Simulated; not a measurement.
Input file:

```yaml
crystal:
  periodic: [false, false, false]
  atoms:
    - {symbol: B, position_ang: [0.000000, -1.358854, -0.090412]}
    - {symbol: Si, position_ang: [0.000000, 0.218790, 1.056852]}
    - {symbol: Si, position_ang: [0.000000, 0.293674, -1.113422]}
    - {symbol: H, position_ang: [0.000000, 0.295418, 2.546020]}
basis:
  gaussian: {orbitals: cc-pVDZ}
correlation: {active_space: {ras: {orbitals: [6, 0, 38], electrons: 12, max_holes: 2, max_particles: 2}, fixed_orbitals: true}}
```

```sh
$ dft run in.yaml --threads 1 --pin off --events-out ev --progress --plain --max-ram 2393MiB
```

Output:

```
545 factors; integrals over basis functions are off by at most 1.2e-3 eV
mean field evaluation 1: about -16405.3689 eV, gradient 1.3e1 eV
mean field evaluation 2: about -16405.4416 eV, gradient 1.3e1 eV
mean field evaluation 4: about -16406.4105 eV, gradient 2.9e0 eV
mean field evaluation 8: about -16406.4765 eV, gradient 1.7e-1 eV
mean field evaluation 16: about -16401.3408 eV, gradient 2.1e1 eV
mean field -16406.47782503 eV, -602.9269393596 hartree, gradient 2.9e-6 eV, S^2 0.000000; 1 other end points of the search recorded, 0 dependent functions left out
reference -16406.47782503 eV, -602.9269393596 hartree; 17, 17 occupied and 38, 38 virtual orbitals, 545 factors
state -16413.33081349 eV, -603.1787820407 hartree
Total energy: -16413.33081349 eV, -603.1787820407 hartree
```

Natural occupations: 1.9761 1.9678 1.9520 1.9477 1.9374 1.9276 0.0518 0.0344 0.0309 0.0297 0.0247 0.0175 0.0136 0.0107 0.0098 0.0091 0.0071 0.0068 0.0048 0.0046 0.0045 0.0041 0.0034 0.0030.

Ran on 1 thread of Arm Neoverse V1, shared host: 1.8 s wall, 0.1 GiB peak host memory.
